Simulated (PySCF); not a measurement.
Gas-phase reaction: C₄H₈ (trans-2-butene) → C₄H₆ (cyclic) + 2 H

Energies from PySCF, thermal terms from the rigid-rotor harmonic-oscillator model, ideal gas at 1 bar. Table values come from the NASA 1993 polynomials. † marks an energy on the PBE0/def2-TZVP geometry and frequencies; other levels use their own. MP2 freezes the core. 6-31G* has spherical d functions here. Open shells (unrestricted): H (multiplicity 2); the rest are closed-shell singlets. MP2 isn't extrapolated to the basis-set limit; its ΔH°(298 K) is 564.4 kJ in def2-SVP and 579.5 kJ in def2-TZVPP. The harmonic model lacks anharmonicity and excited electronic states, which grow with temperature; levels with a mode under 35 cm⁻¹ are left out. Internal rotation in C₄H₈ (trans-2-butene) is treated as a harmonic vibration of one conformer, which makes the entropy rough. The table's entry may be an old estimate for C₄H₈ (trans-2-butene), C₄H₆ (cyclic) (not checked at source).

```json
[
 {"level": "table", "ΔH°(298 K), kJ": "603.7", "minus table": "-", "ΔG°(1400 K), kJ": "309.3"},
 {"level": "HF/6-31G*", "ΔH°(298 K), kJ": "511.5", "minus table": "-92.2", "ΔG°(1400 K), kJ": "212.7"},
 {"level": "HF/def2-TZVP†", "ΔH°(298 K), kJ": "514.5", "minus table": "-89.2", "ΔG°(1400 K), kJ": "216.6"},
 {"level": "M06-2X/def2-TZVP†", "ΔH°(298 K), kJ": "602.2", "minus table": "-1.5", "ΔG°(1400 K), kJ": "304.4"},
 {"level": "MP2/def2-SVP†", "ΔH°(298 K), kJ": "564.4", "minus table": "-39.3", "ΔG°(1400 K), kJ": "266.5"},
 {"level": "MP2/def2-TZVPP†", "ΔH°(298 K), kJ": "579.5", "minus table": "-24.2", "ΔG°(1400 K), kJ": "281.6"},
 {"level": "PBE/def2-SVP", "ΔH°(298 K), kJ": "578.4", "minus table": "-25.3", "ΔG°(1400 K), kJ": "281.7"},
 {"level": "PBE0/def2-QZVP†", "ΔH°(298 K), kJ": "589.9", "minus table": "-13.8", "ΔG°(1400 K), kJ": "292.1"},
 {"level": "PBE0/def2-SVP†", "ΔH°(298 K), kJ": "584.3", "minus table": "-19.4", "ΔG°(1400 K), kJ": "286.5"},
 {"level": "PBE0/def2-TZVP", "ΔH°(298 K), kJ": "588.7", "minus table": "-15.0", "ΔG°(1400 K), kJ": "290.8"},
 {"level": "LDA/def2-TZVP†", "ΔH°(298 K), kJ": "633.5", "minus table": "29.8", "ΔG°(1400 K), kJ": "335.7"},
 {"level": "ωB97M-V/def2-TZVP†", "ΔH°(298 K), kJ": "603.2", "minus table": "-0.5", "ΔG°(1400 K), kJ": "305.3"}
]
```
